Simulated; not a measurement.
Input for the program: U-CCSD(T)/cc-pVDZ on CH, 2S+1 = 2, a point of a bond scan (R = 2.584 Å).

Input:
```yaml
crystal:
  periodic: [false, false, false]
  atoms:
    - {symbol: C, position_ang: [-0.00000000, -0.00000000, -0.16050996]}
    - {symbol: H, position_ang: [0.00000000, 0.00000000, 2.42370040]}
basis:
  gaussian:
    orbitals: cc-pVDZ
magnetization: {spin_polarized: true, initial_magnetization: 1}
correlation: {method: ccsd_t, electrons: outside_noble_gas}
scf: {omitted_lower_state_checks: [cluster_reference]}
```

It printed:

```
WARN dft: RAYON_NUM_THREADS=1 ignored (pool sized by the plan → 1); use --threads N
Functional definition: HF
these checks for a lower state are left out or cut short: cluster_reference
integrals: 0.00 GiB planned
177 factors; integrals over basis functions are off by at most 6.6e-4 eV
mean field: 0.04 GiB planned
mean field evaluation 1: about -1033.7508 eV, gradient 1.3e1 eV
mean field evaluation 2: about -1033.7512 eV, gradient 1.3e1 eV
mean field evaluation 4: about -1036.2413 eV, gradient 2.8e0 eV
mean field evaluation 8: about -1036.0761 eV, gradient 1.3e-1 eV
mean field evaluation 16: about -1039.1040 eV, gradient 1.9e-4 eV
mean field evaluation 32: about -1039.0513 eV, gradient 8.9e-7 eV
mean field evaluation 64: about -1038.4202 eV, gradient 5.8e-1 eV
mean field evaluation 96: about -1039.0513 eV, gradient 4.8e-3 eV
mean field evaluation 128: about -1038.4168 eV, gradient 2.1e-2 eV
mean field evaluation 160: about -1039.0513 eV, gradient 3.9e-5 eV
mean field evaluation 192: about -1038.6890 eV, gradient 3.4e0 eV
mean field -1039.10404847 eV, -38.1863694513 hartree, gradient 1.9e-6 eV, S^2 1.709361; 17 other end points of the search recorded, 0 dependent functions left out
1 core orbitals not correlated
reference -1039.10404847 eV, -38.1863694513 hartree; 3, 2 occupied and 15, 16 virtual orbitals, 177 factors
second order -1.43866758 eV of doubles, -0.00000000 eV of singles
coupled cluster: 0.04 GiB planned
cycle   1  -1.82505607 eV  change   -3.9e-1 eV  update   4.8e-2
cycle   2  -2.01504516 eV  change   -1.9e-1 eV  update   2.2e-2
cycle   3  -2.03059562 eV  change   -1.6e-2 eV  update   8.1e-3
cycle   4  -2.03502653 eV  change   -4.4e-3 eV  update   5.3e-3
cycle   5  -2.03804522 eV  change   -3.0e-3 eV  update   4.6e-3
cycle   6  -2.04507021 eV  change   -7.0e-3 eV  update   3.6e-3
cycle   7  -2.05113606 eV  change   -6.1e-3 eV  update   2.2e-3
cycle   8  -2.05211112 eV  change   -9.8e-4 eV  update   1.7e-3
cycle   9  -2.05291420 eV  change   -8.0e-4 eV  update   1.4e-3
cycle  10  -2.05460145 eV  change   -1.7e-3 eV  update   1.2e-3
cycle  11  -2.05619749 eV  change   -1.6e-3 eV  update   7.6e-4
cycle  12  -2.05593611 eV  change    2.6e-4 eV  update   1.9e-4
cycle  13  -2.05595341 eV  change   -1.7e-5 eV  update   6.9e-5
cycle  14  -2.05602930 eV  change   -7.6e-5 eV  update   3.6e-5
cycle  15  -2.05603270 eV  change   -3.4e-6 eV  update   1.2e-5
cycle  16  -2.05602221 eV  change    1.0e-5 eV  update   5.2e-6
cycle  17  -2.05602110 eV  change    1.1e-6 eV  update   2.1e-6
coupled cluster: 0.04 GiB planned
perturbative correction -0.04104378 eV, -0.0015083313 hartree
Total energy: -1041.20111335 eV, -38.2634351642 hartree
Checks for a lower state left out: cluster_reference
```

Self-consistency was reached. Its determinant has ⟨S²⟩ = 1.71, a mixture of spin states.

Cost: very roughly 0.8 core-seconds.
